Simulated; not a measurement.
We consider bcc Ba, described by PBE (PAW).

A relaxed, unreconstructed slab of the (211) face has 6 atoms, two equal faces of 30.864 Å² each and an energy of -35695.7851 eV. A bulk cell of 6 atoms with the same orientation and in-plane k mesh has -35697.2354 eV. Energies are extrapolated to zero smearing.

Run with plane-wave cutoff 500 eV, 8×14×1 k mesh (along the axes of the cell as run), Fermi–Dirac smearing 0.1 eV, scalar-relativistic PAW data made under PBE.

Worked out: γ = (E_slab − N E_bulk per atom)/2A = [-35695.7851 − 6 × (-35697.2354/6)]/(2 × 30.864) = 0.0235 eV/Å². With 16.022 J/m² per eV/Å² this is 0.38 J/m², or 0.73 eV per surface cell and face.
